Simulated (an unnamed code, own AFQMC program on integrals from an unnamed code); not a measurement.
Two steps: the unnamed code writes the Fock matrix and Cholesky factors of the valence space, and afqmc projects on them the lowest state that overlaps trial and start.

```yaml
crystal:
  periodic: [false, false, false]
  atoms:
    - {symbol: C, position_ang: [-1.948040, 0.378915, -0.396308]}
    - {symbol: S, position_ang: [-0.444900, 0.967905, -1.250610]}
    - {symbol: Ti, position_ang: [1.102655, 0.133769, 0.187527]}
    - {symbol: O, position_ang: [0.712555, -1.556198, 0.470432]}
    - {symbol: O, position_ang: [2.656796, 0.370660, -0.591459]}
    - {symbol: Cl, position_ang: [0.937889, 1.194426, 2.123696]}
    - {symbol: H, position_ang: [-2.002607, 0.784086, 0.624246]}
    - {symbol: H, position_ang: [-1.971113, -0.719474, -0.362855]}
    - {symbol: H, position_ang: [-2.815471, 0.739588, -0.966530]}
    - {symbol: H, position_ang: [0.492364, -2.177719, 1.169826]}
    - {symbol: H, position_ang: [3.345272, -0.172959, -0.987266]}
basis:
  gaussian: {orbitals: def2-SVP}
magnetization: {spin_polarized: false}
correlation: {method: ccsd_t, electrons: outside_noble_gas, hamiltonian_folder: ham}
```

```sh
$ dft run in.yaml --threads 1 --pin off --events-out ev --progress --plain --max-ram 15360MiB --backend cuda --devices 0, --max-vram 18GiB
```

afqmc runs on the folder ham with

```
--method phaseless --trial cisd --walkers 1600 --populations 20 --least-time 60 --time-step 0.005 --steps-per-block 50 --equilibration-blocks 40 --max-blocks 4000 --target-error 0.00037 --factor-cut 1e-05 --seed 6021 --release-times 0.24,0.48,0.8,1.2 --release-step 0.04 --release-every 5 --taylor-order 6
```

Times are imaginary, in 1/Eh. The walk had a cap of 361 s. With eight or more populations the least sampling time is a fifth of least-time, and the error comes from their spread.

Output of the walk:

```
orbitals 112  electrons 19 19  factors 982 of 1333
reference energy -1895.59610468 Eh
CCSD correlation -0.96582219 Eh in 16 cycles, weight of the determinant in the CISD state 0.7102
energy of the start -1896.561910 Eh
 block  time / (1/Eh)  mean weight  energy / Eh
     1     0.250  0.9997  -1896.511442
     2     0.500  0.9996  -1896.537865
     3     0.750  0.9993  -1896.559988
     4     1.000  1.0006  -1896.573715
     5     1.250  1.0000  -1896.586848
     7     1.750  0.9998  -1896.597351
     9     2.250  1.0005  -1896.599493
    13     3.250  1.0007  -1896.609930
    19     4.750  0.9995  -1896.611471
    25     6.250  0.9995  -1896.611099
    31     7.750  1.0005  -1896.610979
    37     9.250  1.0006  -1896.605287
    43    10.750  0.9999  -1896.604997
    49    12.250  1.0005  -1896.611847
    55    13.750  1.0009  -1896.620235
    61    15.250  0.9995  -1896.615357
    67    16.750  1.0007  -1896.605313
    73    18.250  1.0004  -1896.599079
    79    19.750  0.9994  -1896.610140
    85    21.250  1.0000  -1896.611251
    91    22.750  1.0007  -1896.618802
    97    24.250  0.9993  -1896.606570
   103    25.750  1.0003  -1896.613542
   109    27.250  1.0007  -1896.608466
   112    28.000  1.0008  -1896.625921
   115    28.750  0.9992  -1896.614239
   121    30.250  1.0008  -1896.615670
   127    31.750  0.9998  -1896.610071
   133    33.250  1.0005  -1896.609560
error from the spread of 20 populations
released: time / (1/Eh)  energy / Eh  error  mean overlap
  0.24  -1896.609769  0.001385  1.0010
  0.48  -1896.615207  0.004715  0.9913
  0.80  -1896.620055  0.005575  0.9809
  1.20  -1896.613855  0.004308  0.9615
energy -1896.611043 +/- 0.001093 Eh
(rows thinned)
```

The run passed its tests (sampling time, drift between the halves within three errors, error under three times the target), which doesn't prove that it has relaxed, ending at its cap on processor time.

Against this walk (error 29.7 meV) on the same determinant: CCSD(T) 118.9 meV higher. The error is statistical and leaves out the bias of the constraint. None of these is a sure reference here. The released energies are too noisy to show the bias of the constraint.

Cautions: constraint bias not in the error; error above the target (29.7 against 10.1 meV); no relativity below Rb; outer-core shells of the metal frozen.

The walk took 6.1 min on 1 × NVIDIA H100 80GB HBM3 with 2 threads of AMD EPYC 7R13 Processor (Zen 3), on a shared host (the card was shared). The log's last line is the phaseless energy.
